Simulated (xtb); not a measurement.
CH$_{3}$F, charge -1, doublet, at the geometry of the source list (a state made from the parent by changing its charge; the spin is typed, not shown lowest); xtb with GFN1-xTB.

The xtb input:
```
$ xtb mol.xyz --gfn 1 --chrg -1 --uhf 1 --acc 1000 --json

# file mol.xyz
5

C     -0.06860000     0.01030000     0.00720000
F      1.27240000    -0.19110000    -0.13290000
H     -0.32610000    -0.14440000     1.05580000
H     -0.29090000     1.03300000    -0.30030000
H     -0.58680000    -0.70780000    -0.62980000
```

It wrote (shortened):

```
   ID    Z sym.   atoms
    1    6 C      1
    2    9 F      2
    3    1 H      3-5

           -------------------------------------------------
          |                Calculation Setup                |
           -------------------------------------------------

           -------------------------------------------------
          |                 G F N 1 - x T B                 |
           -------------------------------------------------

          ...................................................
          :                      SETUP                      :
          :.................................................:
          :  # basis functions                  14          :
          :  # atomic orbitals                  14          :
          :  # shells                           10          :
          :  # electrons                        15          :
          :  # halogen bonds                     0          :
          :  max. iterations                   250          :
          :  Hamiltonian                  GFN1-xTB          :
          :  restarted?                      false          :
          :  GBSA solvation                  false          :
          :  PC potential                    false          :
          :  electronic temp.          300.0000000     K    :
          :  accuracy                 1000.0000000          :
          :  -> integral cutoff          0.2000000E+02      :
          :  -> integral neglect         0.1000000E-04      :
          :  -> SCF convergence          0.1000000E-02 Eh   :
          :  -> wf. convergence          0.2000000E-01 e    :
          :  Broyden damping             0.4000000          :
          :  net charge                         -1          :
          :  unpaired electrons                  1          :
          ...................................................

 iter      E             dE          RMSdq      gap      omega  full diag
   1     -8.8747478 -0.887475E+01  0.647E+00    1.35       0.0  T
   2     -8.9091235 -0.343757E-01  0.367E+00    1.50       1.0  T
   3     -8.9140929 -0.496936E-02  0.161E+00    1.69       1.0  T
   4     -8.9133265  0.766337E-03  0.123E+00    1.55       1.0  T
   5     -8.9173534 -0.402687E-02  0.345E-01    1.60       1.0  T
   6     -8.9176661 -0.312662E-03  0.497E-02    1.62       1.0  T
   7     -8.9176728 -0.673627E-05  0.288E-03    1.62      15.5  T

   *** convergence criteria satisfied after 7 iterations ***

[...]
         :: total energy              -8.861577169691 Eh    ::
[...]
         6        2.0000           -0.1944488              -5.2912
         7        2.0000           -0.1944421              -5.2910
         8        1.0000            0.1660720               4.5190 (HOMO)
         9                          0.2256295               6.1397 (LUMO)
        10                          0.2256317               6.1398
        11                          0.3025512               8.2328
        12                          0.5760762              15.6758
        13                          0.5761962              15.6791
        14                          0.7028694              19.1260
      -------------------------------------------------------------
                  HL-Gap            0.0595575 Eh            1.6206 eV
             Fermi-level            0.0906828 Eh            2.4676 eV

  Mulliken/CM5 charges         n(s)   n(p)   n(d)
     1C     0.23676  0.11143   1.062  2.701  0.000
     2F    -0.38463 -0.41681   1.837  5.548  0.000
     3H    -0.28402 -0.23152   1.284  0.000  0.000
     4H    -0.28404 -0.23154   1.284  0.000  0.000
     5H    -0.28406 -0.23157   1.284  0.000  0.000

Wiberg/Mayer (AO) data.
largest (>0.10) Wiberg bond orders for each atom

 ---------------------------------------------------------------------------
     #   Z sym  total        # sym  WBO       # sym  WBO       # sym  WBO
 ---------------------------------------------------------------------------
     1   6 C    3.799 --     3 H    0.988     4 H    0.988     5 H    0.988
                             2 F    0.836
     2   9 F    0.902 --     1 C    0.836
     3   1 H    1.399 --     1 C    0.988     5 H    0.195     4 H    0.195
     4   1 H    1.399 --     1 C    0.988     5 H    0.195     3 H    0.195
     5   1 H    1.399 --     1 C    0.988     4 H    0.195     3 H    0.195
 ---------------------------------------------------------------------------

Topologies differ in total number of bonds
Writing topology from bond orders to xtbtopo.mol

 dipole moment from electron density (au)
     X       Y       Z
  -0.1991   0.0299   0.0209  total (Debye):    0.514

           -------------------------------------------------
          | TOTAL ENERGY               -8.861577169691 Eh   |
          | GRADIENT NORM               0.049231545520 Eh/α |
          | HOMO-LUMO GAP               1.620642579755 eV   |
           -------------------------------------------------

normal termination of xtb
```
